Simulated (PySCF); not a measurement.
# A diatomic session: MgCl+

One job finds the state of MgCl+, follows it along the bond with each method and fits the curves.

Computed with PySCF 2.14.0. Level: Mg STO-3G, Cl STO-3G, no relativity.

### 1 The job

A driver script around PySCF takes these settings:

```
atoms                         : Mg, Cl
charge                        : 1
basis                         : Mg STO-3G, Cl STO-3G
Hamiltonian                   : no relativity
basis functions               : 18
electrons treated             : 28
masses in u                   : 23.9850, 34.9689
levels                        : PBE0, PBE, r²SCAN, M06-L, BLYP, LDA, HSE06, HF, MP2, SCS-MP2, CCSD, CCSD(T)
grid                          : 80 radial by 434 angular points
occupations                   : held fixed by the projection of orbital angular momentum
dissociation limit            : Mg+ + Cl, each in its ground configuration
starting distance in angstrom : 2.425
values of 2S to try           : 0, 2
```

The run is started by

```console
> OMP_NUM_THREADS=1 python dia.py task.json out
```

The job searches for the state first and then visits each distance with every level. Its results follow level by level.

### 2 State search with unrestricted PBE0

At the starting distance of 2.425 Å the search finds these solutions (others can lie among them):

```csv
2Ms+1,unpaired,term,E (eV),⟨S²⟩,⟨Lz²⟩,μ (D)
1,none,¹Σ⁺,0.00,0.00,0.00,-12.07
3,"σ ↑, π ↑",³Π,2.72,2.00,1.00,-5.02
1,"σ ↑, π ↓",not assigned,2.75,1.00,1.00,-5.03
3,σ ↑↑,³Σ⁺,3.66,2.00,0.00,-5.19
3,π ↑↑,not assigned,9.35,2.00,2.00,-5.65
1,π ↑↓,not assigned,9.40,1.00,2.00,-5.64
3,π ↑↑,not assigned,9.40,2.00,2.00,-5.66
```

7 of 10 solutions are listed, lowest first.

A term symbol stands only where ⟨S²⟩ and ⟨Lz²⟩ are near those of a pure state. A positive dipole points from Mg to Cl; in an ion it is taken about the centre of mass and does not tell which atom is negative.

Followed over a short scan are these candidates:

```csv
2Ms+1,unpaired,R at minimum (Å),energy at minimum (eV)
1,none,2.07,0.00
3,"σ ↑, π ↑",not bracketed,≤ 3.57
```

The search made 11 SCF attempts at the starting distance; with the short scans it took 2 s of wall time (1 thread of Arm Neoverse V2, shared host).

### 3 The PBE0 curve of the state that the search chose

State followed: ¹Σ⁺ (singlet), closed shell. The scan is laid around 2.066 Å.

The SCF at the reference distance, 2.066 Å, printed:

```text
******** <class 'pyscf.dft.uks_symm.SymAdaptedUKS'> ********
method = SymAdaptedUKS
initial guess = minao
damping factor = 0
level_shift factor = 0
DIIS = <class 'pyscf.scf.diis.CDIIS'>
diis_start_cycle = 1
diis_space = 10
diis_damp = 0
SCF conv_tol = 1e-09
SCF conv_tol_grad = None
SCF max_cycles = 60
direct_scf = False
max_memory 909 MB (current use 214 MB)
number electrons alpha = 14  beta = 14
XC library pyscf.dft.libxc version 7.0.0
    S. Lehtola, C. Steigemann, M. J.T. Oliveira, and M. A.L. Marques.,  SoftwareX 7, 1–5 (2018)
XC functionals = PBE0
    C. Adamo and V. Barone.,  J. Chem. Phys. 110, 6158 (1999)
    M. Ernzerhof and G. E. Scuseria.,  J. Chem. Phys. 110, 5029 (1999)
small_rho_cutoff = 0
Overwritten attributes  get_jk get_k get_j get_occ get_hcore  of <class 'pyscf.dft.uks_symm.SymAdaptedUKS'>
<class 'pyscf.dft.uks_symm.SymAdaptedUKS'> does not have attributes  refdm
Set gradient conv threshold to 3.16228e-05
init E= -652.39231559191
cycle= 1 E= -652.390993253279  delta_E= 0.00132  |g|= 0.000808  |ddm|= 0.0093
cycle= 2 E= -652.390993951055  delta_E= -6.98e-07  |g|= 0.000413  |ddm|= 0.00289
cycle= 3 E= -652.390994088656  delta_E= -1.38e-07  |g|= 0.000128  |ddm|= 0.0012
cycle= 4 E= -652.39099410702  delta_E= -1.84e-08  |g|= 1.01e-05  |ddm|= 0.000377
cycle= 5 E= -652.390994107163  delta_E= -1.43e-10  |g|= 1.51e-06  |ddm|= 3.16e-05
Extra cycle  E= -652.390994107164  delta_E= -9.09e-13  |g|= 1.4e-06  |ddm|= 8.78e-06
converged SCF energy = -652.390994107164  <S^2> = 3.5527137e-15  2S+1 = 1
```

The curve and what changes along it:

```csv
R (Å),E (eV),μ (D),Mulliken charge of Mg (e),Mayer bond order,⟨S²⟩,HOMO (eV),LUMO (eV)
1.7768,1.3821,-9.52,1.39,1.04,0.00,-13.13,-6.37
1.8594,0.6149,-9.90,1.37,1.05,0.00,-12.70,-6.52
1.9420,0.1904,-10.27,1.36,1.04,0.00,-12.31,-6.66
2.0040,0.0401,-10.54,1.36,1.03,0.00,-12.04,-6.77
2.0660,0.0000,-10.80,1.35,1.02,0.00,-11.79,-6.87
2.1280,0.0455,-11.05,1.35,1.01,0.00,-11.56,-6.98
2.2106,0.2056,-11.37,1.34,1.00,0.00,-11.28,-7.10
2.3139,0.5164,-11.73,1.33,0.98,0.00,-10.99,-7.25
2.4379,0.9857,-12.11,1.32,0.97,0.00,-10.70,-7.42
2.6032,1.6802,-12.54,1.31,0.95,0.00,-10.41,-7.61
```

The fit gives Re = 2.061 Å, ωe = 657 cm⁻¹, ωexe = 2.07 cm⁻¹, αe = 0.00130 cm⁻¹, Be = 0.2788 cm⁻¹, De = 4.00 eV, μ = -10.78 D.

Orbitals nearest the gap at 2.066 Å:

```csv
spin,orbital,ε (eV),filled,made of
both,σ,-25.12,yes,Cl s 94 %
both,σ,-13.43,yes,"Cl p 71 %, Mg s 20 %"
both,π,-11.79,yes,Cl p 97 %
both,π,-11.79,yes,Cl p 97 %
both,σ,-6.87,no,"Mg s 69 %, Mg p 18 %, Cl p 13 %"
both,π,-0.23,no,Mg p 97 %
both,π,-0.23,no,Mg p 97 %
```

Polarisability there: 24.3 bohr³ along the bond, 4.0 across it. Without diffuse functions these come out too small, above all across the bond.

### 4 Orbitals, density and potential

The fields below are evaluated on a grid from the run's orbitals.

Frontier orbitals at PBE0, with the share of their density that lies nearest to each atom:

```csv
orbital,energy (eV),lies on
HOMO-1,-11.79,Cl2 96 %
HOMO,-11.79,Cl2 96 %
LUMO,-6.87,Mg1 88 %; Cl2 12 %
```

ELF in a plane through or near 2 of the atoms.

Ten even steps from '0' (0.00) to '9' (0.91):
```
0000000000000000000000000000
0000000000000000000000000000
0000000000000000000000000000
0000000012321001244421000000
0000000123442112466642000000
0000001233454346899886300000
0000001100114678999998520000
0000000023311689989998630000
0000000278861688322389741000
0000000597981587376268741000
0000000497881587376268741000
0000000278961688311289741000
0000000023312689978998630000
0000001100014678999998520000
0000001223454346899886300000
0000000123442112466642000000
0000000012321001244421000000
0000000000000000000000000000
0000000000000000000000000000
0000000000000000000000000000
```
The map spans 7.3 Å across and 5.2 Å up, centred on the molecule. Atoms in the plane (x, y in Å): Mg1 (-1.0, 0.0), Cl2 (1.0, 0.0).

log10 of the density (e/Å³) in the same plane.

Ten even steps from '0' (-4.0) to '9' (3.2):
```
0000000000000000000000000000
0000000000000000111100000000
0000000111111111222211000000
0000001122222222333322110000
0000011222222333333332210000
0000112233333334444443221000
0000122334444444555544321100
0001123445544455555554432100
0001223466765555676655432200
0001223567975555798655432200
0001223567975555798655432200
0001223466665555666555432200
0001123445554455555554432100
0000122334444444555544321100
0000112233333334444443221000
0000011222222333333332210000
0000001122222222333322110000
0000000111111111222211000000
0000000000000000111100000000
0000000000000000000000000000
```
The map spans 7.3 Å across and 5.2 Å up, centred on the molecule. Atoms in the plane (x, y in Å): Mg1 (-1.0, 0.0), Cl2 (1.0, 0.0).

On the surface of density 0.002 e/bohr³ the electrostatic potential runs from 2.37 V near Cl2 to 16.68 V near Mg1.

### 5 Excited determinants

State 2: ³Π (triplet), unpaired electrons σ ↑, π ↑, an excited solution.

Output of the SCF at 2.066 Å:

```text
******** <class 'pyscf.dft.uks_symm.SymAdaptedUKS'> ********
method = SymAdaptedUKS
initial guess = minao
damping factor = 0
level_shift factor = 0
DIIS = <class 'pyscf.scf.diis.CDIIS'>
diis_start_cycle = 1
diis_space = 10
diis_damp = 0
SCF conv_tol = 1e-09
SCF conv_tol_grad = None
SCF max_cycles = 60
direct_scf = False
max_memory 909 MB (current use 222 MB)
number electrons alpha = 15  beta = 13
XC library pyscf.dft.libxc version 7.0.0
    S. Lehtola, C. Steigemann, M. J.T. Oliveira, and M. A.L. Marques.,  SoftwareX 7, 1–5 (2018)
XC functionals = PBE0
    C. Adamo and V. Barone.,  J. Chem. Phys. 110, 6158 (1999)
    M. Ernzerhof and G. E. Scuseria.,  J. Chem. Phys. 110, 5029 (1999)
small_rho_cutoff = 0
Set gradient conv threshold to 3.16228e-05
init E= -652.21713933764
cycle= 1 E= -652.218609814396  delta_E= -0.00147  |g|= 0.000837  |ddm|= 0.0112
cycle= 2 E= -652.218610088995  delta_E= -2.75e-07  |g|= 0.000307  |ddm|= 0.00118
cycle= 3 E= -652.218610124282  delta_E= -3.53e-08  |g|= 5.81e-06  |ddm|= 0.000254
cycle= 4 E= -652.218610124317  delta_E= -3.48e-11  |g|= 5.61e-07  |ddm|= 1.4e-05
Extra cycle  E= -652.218610124317  delta_E= -3.41e-13  |g|= 1.25e-07  |ddm|= 1.36e-06
converged SCF energy = -652.218610124317  <S^2> = 2.0002285  2S+1 = 3.0001523
```

Re = 2.632 Å, ωe = 234.3 cm⁻¹, ωexe = 2.91 cm⁻¹, αe = 0.00222 cm⁻¹, Be = 0.1711 cm⁻¹, μ = -6.00 D. Its minimum lies 3.57 eV above that of the lowest state.

Energy (eV) from the lowest point of the lowest state:

```csv
R (Å),lowest,state 2
1.777,1.382,7.872
1.859,0.615,6.580
1.942,0.190,5.638
2.004,0.040,5.106
2.066,0.000,4.691
2.128,0.045,4.370
2.211,0.206,4.057
2.314,0.516,3.804
2.438,0.986,3.640
2.603,1.680,3.569
```

### 6 PBE (GGA)

Log of the SCF at 2.066 Å:

```text
******** <class 'pyscf.dft.uks_symm.SymAdaptedUKS'> ********
method = SymAdaptedUKS
initial guess = minao
damping factor = 0
level_shift factor = 0
DIIS = <class 'pyscf.scf.diis.CDIIS'>
diis_start_cycle = 1
diis_space = 10
diis_damp = 0
SCF conv_tol = 1e-09
SCF conv_tol_grad = None
SCF max_cycles = 60
direct_scf = False
max_memory 909 MB (current use 222 MB)
number electrons alpha = 14  beta = 14
XC library pyscf.dft.libxc version 7.0.0
    S. Lehtola, C. Steigemann, M. J.T. Oliveira, and M. A.L. Marques.,  SoftwareX 7, 1–5 (2018)
XC functionals = PBE
    J. P. Perdew, K. Burke, and M. Ernzerhof.,  Phys. Rev. Lett. 77, 3865 (1996)
    J. P. Perdew, K. Burke, and M. Ernzerhof.,  Phys. Rev. Lett. 78, 1396 (1997)
    J. P. Perdew, K. Burke, and M. Ernzerhof.,  Phys. Rev. Lett. 77, 3865 (1996)
    J. P. Perdew, K. Burke, and M. Ernzerhof.,  Phys. Rev. Lett. 78, 1396 (1997)
small_rho_cutoff = 0
Set gradient conv threshold to 3.16228e-05
init E= -652.283446932843
cycle= 1 E= -652.282866052333  delta_E= 0.000581  |g|= 0.0359  |ddm|= 0.186
cycle= 2 E= -652.280242629  delta_E= 0.00262  |g|= 0.0571  |ddm|= 0.281
cycle= 3 E= -652.284741673296  delta_E= -0.0045  |g|= 0.00363  |ddm|= 0.165
cycle= 4 E= -652.284752312317  delta_E= -1.06e-05  |g|= 0.000357  |ddm|= 0.00854
cycle= 5 E= -652.284752476223  delta_E= -1.64e-07  |g|= 4.14e-05  |ddm|= 0.000882
cycle= 6 E= -652.284752478583  delta_E= -2.36e-09  |g|= 2.63e-07  |ddm|= 0.000124
cycle= 7 E= -652.284752478583  delta_E=    0  |g|= 1.22e-08  |ddm|= 6.69e-07
Extra cycle  E= -652.284752478583  delta_E=    0  |g|= 2.1e-08  |ddm|= 9.45e-08
converged SCF energy = -652.284752478583  <S^2> = 1.4210855e-14  2S+1 = 1
```

Re = 2.075 Å, ωe = 633 cm⁻¹, ωexe = 2.25 cm⁻¹, αe = 0.00139 cm⁻¹, Be = 0.2753 cm⁻¹, De = 4.16 eV, μ = -10.31 D.

### 7 r²SCAN (meta-GGA)

The SCF at the reference distance, 2.066 Å, printed:

```text
******** <class 'pyscf.dft.uks_symm.SymAdaptedUKS'> ********
method = SymAdaptedUKS
initial guess = minao
damping factor = 0
level_shift factor = 0
DIIS = <class 'pyscf.scf.diis.CDIIS'>
diis_start_cycle = 1
diis_space = 10
diis_damp = 0
SCF conv_tol = 1e-09
SCF conv_tol_grad = None
SCF max_cycles = 60
direct_scf = False
max_memory 909 MB (current use 223 MB)
number electrons alpha = 14  beta = 14
XC library pyscf.dft.libxc version 7.0.0
    S. Lehtola, C. Steigemann, M. J.T. Oliveira, and M. A.L. Marques.,  SoftwareX 7, 1–5 (2018)
XC functionals = R2SCAN
    J. W. Furness, A. D. Kaplan, J. Ning, J. P. Perdew, and J. Sun.,  J. Phys. Chem. Lett. 11, 8208-8215 (2020)
    J. W. Furness, A. D. Kaplan, J. Ning, J. P. Perdew, and J. Sun.,  J. Phys. Chem. Lett. 11, 9248-9248 (2020)
    J. W. Furness, A. D. Kaplan, J. Ning, J. P. Perdew, and J. Sun.,  J. Phys. Chem. Lett. 11, 8208-8215 (2020)
    J. W. Furness, A. D. Kaplan, J. Ning, J. P. Perdew, and J. Sun.,  J. Phys. Chem. Lett. 11, 9248-9248 (2020)
small_rho_cutoff = 0
Set gradient conv threshold to 3.16228e-05
init E= -652.590518801927
cycle= 1 E= -652.590641157406  delta_E= -0.000122  |g|= 0.00336  |ddm|= 0.0389
cycle= 2 E= -652.590633815596  delta_E= 7.34e-06  |g|= 0.00451  |ddm|= 0.0234
cycle= 3 E= -652.590658281995  delta_E= -2.45e-05  |g|= 0.000252  |ddm|= 0.0119
cycle= 4 E= -652.590658359648  delta_E= -7.77e-08  |g|= 7.56e-06  |ddm|= 0.000679
cycle= 5 E= -652.5906583597  delta_E= -5.14e-11  |g|= 8.54e-07  |ddm|= 1.48e-05
Extra cycle  E= -652.590658359699  delta_E= 1.14e-13  |g|= 1.09e-06  |ddm|= 5.52e-06
converged SCF energy = -652.590658359699  <S^2> = 3.5527137e-15  2S+1 = 1
```

Re = 2.063 Å, ωe = 657 cm⁻¹, ωexe = 2.16 cm⁻¹, αe = 0.00132 cm⁻¹, Be = 0.2784 cm⁻¹, De = 4.00 eV, μ = -10.86 D.

(Part 1 of 2 ends here.)
